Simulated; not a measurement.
## Relaxing Zr2Cd

Theory: DFT PBE, scalar-relativistic, plane waves, PAW. Cutoff 420 eV, Γ-centred k mesh, Gaussian smearing, no spin polarisation in the final step.

Zr2Cd was placed on the anatase structure type (I4_1/amd, No. 141), with Cd in place of Ti, Zr in place of O, at a guessed volume.

```
Zr Cd
1.0
    -2.38740    2.38740    6.00099
     2.38740   -2.38740    6.00099
     2.38740    2.38740   -6.00099
Zr Cd
4 2
Direct
  0.20660 0.20660 0.00000
  0.95660 0.45660 0.50000
  0.54340 0.04340 0.50000
  0.79340 0.79340 0.00000
  0.00000 0.00000 0.00000
  0.75000 0.25000 0.50000
```

Cell and atoms relax at zero pressure; the relaxation can't lower the symmetry of the start. After a coarse first stage the cell is made exact in the group found at 0.06 Å.

The zero of energy is the elements' standard structures at the same level; no fitted shifts are applied.

Describe the relaxed structure.

It keeps I4_1/amd (No. 141), but not the shape of the type it started on. Conventional cell: a = 5.619 Å, c = 9.053 Å. Around Zr lie 3 Cd at 2.89–2.95 Å, 2 Zr at 2.95 Å, 1 Zr at 3.16 Å and 4 Zr at 3.61 Å; Cd has 6 Zr at 2.89–2.95 Å.

Space group I4_1/amd:1 (No. 141). a = 5.619 Å, b = 5.619 Å, c = 9.053 Å, α = 90.00°, β = 90.00°, γ = 90.00°
| atom | site | symmetry | x | y | z |
| --- | --- | --- | --- | --- | --- |
| Zr | 8e | 2mm. | 0.0000 | 0.0000 | 0.3257 |
| Cd | 4a | -4m2 | 0.0000 | 0.0000 | 0.0000 |

What are its volume, energy, density and gap?

The volume per atom is 23.82 Å³. The density is 6.85 g/cm³. The energy over the elements is 0.31 eV/atom and the gap on the 10×10×10 mesh is 0 eV (a metal).

The final run used a 10×10×10 mesh on its 6-atom cell and 0.10 eV smearing. The k mesh leaves about 4 meV/atom of noise in metals. A structure relaxed within its symmetry needn't be a true minimum.

Cost: 3 runs of about 4.5 core-minutes in all, on Intel Xeon (Ice Lake) (shared hosts).